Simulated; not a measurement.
The input (input.yaml):

```yaml
crystal:
  periodic: [false, false, false]
  atoms:
    - { symbol: B, position_ang: [0.0, 0.0, 0.0] }
    - { symbol: F, position_ang: [0.0, 0.0, 1.67] }
    - { symbol: H, position_ang: [1.0305, 0.0, -0.595] }
    - { symbol: H, position_ang: [-1.0305, 0.0, -0.595] }
    - { symbol: O, position_ang: [0.0715, -1.6212, 0.5392] }
    - { symbol: H, position_ang: [-0.475, -2.2058, -0.077] }
    - { symbol: H, position_ang: [0.0453, -1.0266, 1.5024] }
basis:
  gaussian: { orbitals: "6-31G*" }
hamiltonian:
  xc: b3lyp
relax:
  f_tol: 0.15
  max_steps: 25
  restrain:
    - { distance: [0, 4], at: 2.61, k: 30.0 }
    - { distance: [6, 1], at: 2.12, k: 30.0 }
    - { distance: [0, 1], at: 1.32, k: 30.0 }
    - { distance: [6, 4], at: 1.01, k: 30.0 }
```

Command:

```bash
$ dft run input.yaml --threads 1 --pin off --max-ram 2048MiB --backend cpu --events-out ev --progress --plain --runs-dir out
```

Hardware: 1 thread of Intel(R) Xeon(R) Platinum 8259CL CPU @ 2.50GHz (Skylake/Cascade Lake), with other jobs on the host.

**Question.** Roughly how long does this run take, and how much memory?

**Answer.** 16 s, with a peak of 0.14 GiB, for 9 ionic steps.
